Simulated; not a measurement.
Input file for the program: R-PBE/def2-TZVPPD on H2O (SMILES O) with ghost functions, monomers drawn apart or pushed together. Files ending in .json are basis or fitting sets from the Basis Set Exchange.

Input:
```yaml
crystal:
  periodic: [false, false, false]
  atoms:
    - {symbol: O, position_ang: [-0.03098846, 0.48258715, 0.03750103]}
    - {symbol: H, position_ang: [-0.75444394, 0.09814165, -0.46915380]}
    - {symbol: H, position_ang: [0.77515782, 0.20624057, -0.41157500]}
basis:
  gaussian:
    orbitals: def2-TZVPPD.json
    ghost_atoms:
      - {symbol: C, position_ang: [-0.37187369, 0.51649061, 5.92906541]}
      - {symbol: S, position_ang: [-0.21224962, -1.08949883, 5.08059985]}
      - {symbol: H, position_ang: [-1.27920794, 1.03375441, 5.62393312]}
      - {symbol: H, position_ang: [-0.43062544, 0.30137957, 6.99466955]}
      - {symbol: H, position_ang: [0.49597897, 1.14636229, 5.74458075]}
      - {symbol: H, position_ang: [-0.15939681, -0.60245397, 3.82640871]}
hamiltonian:
  xc: {name: PBE}
scf: {lower_state_search: off}
```

The log:

```
WARN dft: RAYON_NUM_THREADS=1 ignored (pool sized by the plan → 1); use --threads N
Functional definition: PBE
these checks for a lower state are left out or cut short: stability, starts, cluster_reference, orbital_swaps, neighbouring_geometries, increment
integrals: 0.11 GiB planned
981 factors; their error is unknown
mean field: 0.83 GiB planned
mean field evaluation 1: about -2072.8537 eV, gradient 6.0e1 eV
mean field evaluation 2: about -2042.8160 eV, gradient 1.3e2 eV
mean field evaluation 4: about -2078.5052 eV, gradient 1.1e0 eV
mean field evaluation 8: about -2078.5026 eV, gradient 2.3e-1 eV
mean field -2078.50268117 eV, -76.3835646734 hartree, gradient 4.1e-6 eV, S^2 0.000000; 0 other end points of the search recorded, 0 dependent functions left out
reference -2078.50272100 eV, -76.3835661370 hartree; 5, 5 occupied and 225, 225 virtual orbitals, 981 factors
Total energy: -2078.50272100 eV, -76.3835661370 hartree
Checks for a lower state left out: stability, starts, cluster_reference, orbital_swaps, neighbouring_geometries, increment
```

Self-consistency was reached.

Cost: around 2.5 core-seconds (rough).
